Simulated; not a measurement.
Worked example: BH(CH3)Cl + CHF3 → BH2(CH3) + CClF3

Species: BH(CH3)Cl, singlet; CHF3 `FC(F)F`, singlet; BH2(CH3), singlet; CClF3 `FC(F)(F)Cl`, singlet. The partners trade Cl for H: B–Cl and C–H bonds give way to B–H and C–Cl.

Shapes, held fixed at every level: PBE0-D4/def2-TZVP. Programs: an electronic-structure code. The zero-point and thermal change to 298 K, harmonic and unscaled (PBE0-D4/def2-TZVP), is -10.9 kJ/mol.

At CCSD(T)/CBS estimate; 1 Eh = 2625.50 kJ/mol:

| species | energy (Eh) |
| --- | --- |
| BH(CH3)Cl | -525.071104 |
| CHF3 | -338.028956 |
| BH2(CH3) | -65.832552 |
| CClF3 | -797.197930 |

Problem. Work out ΔH(298 K) of the reaction at this level.

Solution. 
1. Products less reactants: (-65.832552) + (-797.197930) − [(-525.071104) + (-338.028956)] = 0.069578 Eh = +182.7 kJ/mol.
2. With the thermal change: +182.7 + (-10.9) = +171.8 kJ/mol.

Other levels give +165.2 (r2SCAN-D4/def2-TZVPP) to +177.4 kJ/mol (MP2/def2-TZVPP). No measured value is set beside it here. The CBS estimate extrapolates MP2 from def2-TZVPP and def2-QZVPP and adds CCSD(T) − MP2 in the triple-zeta set, cores frozen.

Cost: 24 of the runs behind this (inputs of 5 to 7 atoms) took 0.5 to 52 s of wall time each (median 2.1 s), on 2 to 4 threads of Arm Neoverse V2 (where recorded). Some hosts were shared with other jobs. The program was a development build.
